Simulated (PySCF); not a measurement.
An excited-state job on `c1(Cl)c[c+]1C`.

Computed with TDDFT PBE0/def2-SVPD, vertical, gas phase, core orbitals frozen in the response (PySCF 2.14.0, density-fitted response routines). Geometry: GFN2-xTB. A driver script takes a list of jobs; this job's settings line and coordinates (Å) are shown.

Command:
```bash
OMP_NUM_THREADS=1 python probes_run.py task.json out
```

Input:
```
{"job": {"kind": "uv", "xc": "PBE0", "basis": "def2-SVPD", "nstates": 6, "ntriplets": 2}, "charge": 1, "multiplicity": 1}
C     -1.341344    -0.079954    -0.205948
C      0.071156    -0.050982     0.023051
C      1.267399    -0.709275     0.243474
C      1.271090     0.676792     0.186556
Cl     2.074118     2.082290     0.266342
H     -1.802151    -0.945522     0.271707
H     -1.511797    -0.191811    -1.283260
H     -1.821464     0.848439     0.101576
H      1.806554    -1.623983     0.371323
```

Q: What does the run print?

A: 
```
coarse grid: 8448 points
cycle   1  E = -613.9859049895  dE =  1.170e+00  |g| = 3.233e-01  |ddm| = 4.806e+00
cycle   2  E = -613.9658142072  dE =  2.009e-02  |g| = 4.456e-01  |ddm| = 1.867e+00
cycle   3  E = -614.0171714544  dE = -5.136e-02  |g| = 5.405e-02  |ddm| = 9.490e-01
cycle   4  E = -614.0177291648  dE = -5.577e-04  |g| = 2.313e-02  |ddm| = 1.091e-01
cycle   5  E = -614.0178453423  dE = -1.162e-04  |g| = 7.076e-03  |ddm| = 4.249e-02
cycle   6  E = -614.0178573588  dE = -1.202e-05  |g| = 1.857e-03  |ddm| = 1.385e-02
cycle   7  E = -614.0178583707  dE = -1.012e-06  |g| = 4.002e-04  |ddm| = 3.780e-03
final grid: 78072 points
cycle   8  E = -614.0866768477  dE = -1.571e-05  |g| = 5.049e-03  |ddm| = 5.604e-02
cycle   9  E = -614.0866760776  dE =  7.701e-07  |g| = 5.276e-03  |ddm| = 1.807e-02
cycle  10  E = -614.0866836824  dE = -7.605e-06  |g| = 8.084e-04  |ddm| = 9.201e-03
cycle  11  E = -614.0866838649  dE = -1.825e-07  |g| = 1.036e-04  |ddm| = 1.487e-03
cycle  12  E = -614.0866838672  dE = -2.360e-09  |g| = 3.817e-05  |ddm| = 2.156e-04
cycle  13  E = -614.0866838676  dE = -3.154e-10  |g| = 1.456e-05  |ddm| = 8.277e-05
converged SCF energy = -614.0866838676

Static polarisability (au): isotropic 52.003, principal 34.538 50.196 71.275

Singlet excitations
state   eV       nm        f      main configurations
  1   5.5390    223.8   0.00001   H->L 0.86, H->L+1 0.13
  2   6.0448    205.1   0.00044   H->L+1 0.84, H->L 0.13
  3   7.1163    174.2   0.22948   H-1->L 0.89
  4   7.2100    172.0   0.01040   H-2->L 0.45, H-2->L+1 0.43
  5   7.2290    171.5   0.13391   H-1->L+1 0.86
  6   7.4185    167.1   0.00079   H-2->L+1 0.48, H-2->L 0.48

Triplet excitations (Tamm-Dancoff, eV): 5.2203 5.4747
```

The SCF starts on a coarse grid where the log names one; the energy can jump when the final grid takes over, and dE then counts from the start density on the new grid. H and L stand for HOMO and LUMO; the number after each pair is its weight.

Q: How does the lowest singlet excitation compare with the HOMO–LUMO gap?

A: HOMO -14.49 eV and LUMO -7.07 eV give a gap of 7.42 eV; S1 at 5.54 eV lies 1.88 eV below it.

Q: Which computed singlet has the largest oscillator strength, and what do all of them sum to?

A: State 3 at 7.12 eV (174 nm), f = 0.229; the 6 states sum to 0.375.

In short: HOMO -14.49 eV, LUMO -7.07 eV; lowest singlet 5.54 eV; lowest triplet 5.22 eV (Tamm–Dancoff); mean polarisability 52.0 au.

The run took 5.8 s of wall time on one thread, Intel Xeon 6975P-C (x86_64) (shared host), and the process peaked at 0.58 GiB of memory.
Labels such as C1 count atoms from 1, the log's own numbers from 0.
